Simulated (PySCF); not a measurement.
isobutyraldehyde (CC(C)C=O, C₄H₈O)

Geometry (Å), atoms numbered from 1 in this order:
```xyz
13

C     1.3621   -0.4280    0.0811
C     0.0418    0.2136   -0.3342
C    -1.1348   -0.7252   -0.0852
C    -0.1639    1.4755    0.4577
O    -0.2809    2.5779    0.0002
H     1.5147   -1.3642   -0.4596
H     1.3662   -0.6591    1.1502
H     2.2094    0.2280   -0.1278
H     0.0776    0.4985   -1.3886
H    -0.9886   -1.6653   -0.6208
H    -2.0763   -0.2851   -0.4196
H    -1.2286   -0.9616    0.9787
H    -0.2047    1.3143    1.5609
```

Computed with PySCF, TDDFT CAM-B3LYP/def2-TZVPD excited states, vertical, gas phase. Geometry: PBE0-D3(BJ)/def2-TZVP.

Problem. How strongly do the lowest singlets absorb one photon, and two photons of half the energy?

Solution. δ for parallel linear polarisation; σ at the peak of a Lorentzian of half width 0.1 eV, single beam; Ω is circular over linear.
```
state  E (eV)      f  photon λ (nm)  δ (au)  σ (GM)     Ω                                main
   S1    4.30  0.000            577    0.26    0.00  1.50                      HOMO→LUMO 0.92
   S2    6.97  0.006            356    92.9    1.65  0.93  HOMO→LUMO+1 0.63, HOMO→LUMO+3 0.20
   S3    7.46  0.065            332    0.62    0.01  1.15  HOMO→LUMO+2 0.72, HOMO→LUMO+3 0.19
   S4    7.65  0.023            324    2.52    0.05  0.91  HOMO→LUMO+3 0.51, HOMO→LUMO+1 0.29
   S5    7.85  0.004            316    0.72    0.02  1.49  HOMO→LUMO+4 0.82, HOMO→LUMO+7 0.11
   S6    8.15  0.004            304    1.23    0.03  1.50                    HOMO−2→LUMO 0.89
```

Among these, the strongest one-photon state is S3, the strongest two-photon state S2, with a dipole change of 3.7 D (relaxed, norm of the difference vector).

Timing: the PySCF run behind this (13 atoms in its input) took 22 s (wall time) on one thread of AMD EPYC 9R45. The host was shared with other jobs.
